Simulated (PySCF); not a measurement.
Ground-state electric properties of a mixed set of molecules.

All values: CAM-B3LYP/def2-SVPD (PySCF) at PBE0-D3(BJ)/def2-SVP geometries, gas phase, one conformer each. Core orbitals are frozen in the response; Δα² is half the sum of the squared differences of the principal polarisabilities. Atoms past krypton carry effective core potentials. The calculation is non-relativistic apart from the core potentials, for germanium too. Dipoles and anisotropies that the point group forbids are given as zero.

(1) Rank by mean static polarisability, highest first.
A. `CB(C)N[SiH2]N`
B. `O=C(F)C(=O)F`
C. `O=Cc1ccc(F)cc1`
D. `[SiH3]S[SiH2][GeH2][GeH3]`
E. `FI(F)(F)(F)F`
F. `[SiH3]O[SiH](O[SiH3])O[SiH2]S`

(2) Rank by polarisability anisotropy Δα, highest first.
A. `FI(F)(F)(F)F`
B. `[SiH3:1][S:2][SiH2:3][GeH2:4][GeH3:5]` with Si1–S2–Si3–Ge4 -65°, S2–Si3–Ge4–Ge5 -36°
C. `[SiH3:1][O:2][SiH:3]([O:4][SiH3:5])[O:6][SiH2:7][SH:8]` with Si1–O2–Si3–O4 -10°, O2–Si3–O4–Si5 86°, O2–Si3–O6–Si7 -57°, Si3–O6–Si7–S8 -1°, O6–Si7–S8–H 77°
D. `[CH3:1][C:2]#[C:3][GeH2:4][SiH2:5][SiH3:6]` with C3–Ge4–Si5–Si6 -48°
E. `[O:1]=[C:2]([F:3])[C:4](=[O:5])[F:6]` with O1–C2–C4–O5 -179° (oxalyl fluoride)
F. `[O:1]=[CH:2][c:3]1[cH:4][cH:5][c:6]([F:7])[cH:8][cH:9]1` with O1–C2–C3–C4 -1°

(3) Rank by dipole moment, highest first.
A. `[O:1]=[C:2]([F:3])[C:4](=[O:5])[F:6]` with O1–C2–C4–O5 -179°
B. `[CH3:1][C:2]#[N+:3][BH2-:4][PH2:5]` with N3–B4–P5–H 47° and -48°
C. `[SiH3:1][S:2][SiH2:3][GeH2:4][GeH3:5]` with Si1–S2–Si3–Ge4 -65°, S2–Si3–Ge4–Ge5 -36°
D. `[SiH3:1][O:2][SiH:3]([O:4][SiH3:5])[O:6][SiH2:7][SH:8]` with Si1–O2–Si3–O4 -10°, O2–Si3–O4–Si5 86°, O2–Si3–O6–Si7 -57°, Si3–O6–Si7–S8 -1°, O6–Si7–S8–H 77°
E. `FI(F)(F)(F)F`
F. `[CH3:1][B:2]([CH3:3])[NH:4][SiH2:5][NH2:6]` with B2–N4–Si5–N6 151°, N4–Si5–N6–H 147° and -68°

## Answers

(1) D (21.31 Å³), F (18.85 Å³), C (12.54 Å³), A (12.18 Å³), E (6.58 Å³), B (4.60 Å³).

(2) F (8.81 Å³), D (6.02 Å³), B (3.56 Å³), E (2.44 Å³), A (1.73 Å³), C (1.04 Å³).

(3) B (8.39 D), E (2.69 D), F (1.63 D), C (1.07 D), D (0.56 D), A (0.00 D).

All values together:

```
                       SMILES     formula  μ (D)  HOMO (eV)  LUMO (eV)  α (Å³)  Δα (Å³)  electrons  α per electron (Å³)  ΔSCF removal energy (eV)
[SiH3]O[SiH](O[SiH3])O[SiH2]S   H10O3SSi4   0.56      -9.18       0.55   18.85     1.04        106                0.178                     10.00
    [SiH3]S[SiH2][GeH2][GeH3]  Ge2H10SSi2   1.07      -8.48       0.24   21.31     3.56        118                0.181                      9.08
               O=Cc1ccc(F)cc1      C7H5FO   2.37      -8.94      -0.94   12.54     8.81         64                0.196                      9.66
                CB(C)N[SiH2]N  C2H11BN2Si   1.63      -8.94       0.97   12.18     3.80         56                0.218                      9.74
               CC#[N+][BH2-]P     C2H7BNP   8.39      -7.38       0.27   12.26     6.92         46                0.267                      8.23
     CC#[C][GeH2][SiH2][SiH3]  C3H10GeSi2   1.05      -8.55       0.73   19.15     6.02         88                0.218                      9.18
                 FI(F)(F)(F)F         IF5   2.69     -12.45      -2.78    6.58     1.73         98                0.067                         –
                 O=C(F)C(=O)F      C2F2O2   0.00     -11.36      -2.26    4.60     2.44         46                0.100                     12.65
```

Conformers: `[SiH3:1][O:2][SiH:3]([O:4][SiH3:5])[O:6][SiH2:7][SH:8]` with Si1–O2–Si3–O4 -10°, O2–Si3–O4–Si5 86°, O2–Si3–O6–Si7 -57°, Si3–O6–Si7–S8 -1°, O6–Si7–S8–H 77°; `[SiH3:1][S:2][SiH2:3][GeH2:4][GeH3:5]` with Si1–S2–Si3–Ge4 -65°, S2–Si3–Ge4–Ge5 -36°; `[O:1]=[CH:2][c:3]1[cH:4][cH:5][c:6]([F:7])[cH:8][cH:9]1` with O1–C2–C3–C4 -1°; `[CH3:1][B:2]([CH3:3])[NH:4][SiH2:5][NH2:6]` with B2–N4–Si5–N6 151°, N4–Si5–N6–H 147° and -68°; `[CH3:1][C:2]#[N+:3][BH2-:4][PH2:5]` with N3–B4–P5–H 47° and -48°; `[CH3:1][C:2]#[C:3][GeH2:4][SiH2:5][SiH3:6]` with C3–Ge4–Si5–Si6 -48°; `[O:1]=[C:2]([F:3])[C:4](=[O:5])[F:6]` with O1–C2–C4–O5 -179°.

A dash marks a removal energy that wasn't run or isn't settled.

Question: By how much does the ΔSCF value exceed −ε(HOMO) over the species that have both?

Answer: By 0.60 to 1.29 eV, 0.82 eV on average, over 7 species.

Run times: 8 timed runs behind this (TDDFT CAM-B3LYP/def2-SVPD; inputs of 6 to 18 atoms) took 20 s to 11 min of wall time each (median 4.5 min), on one thread of Arm Neoverse N1 or Arm Neoverse V1 (where recorded). Some hosts were shared, so the times are rough.
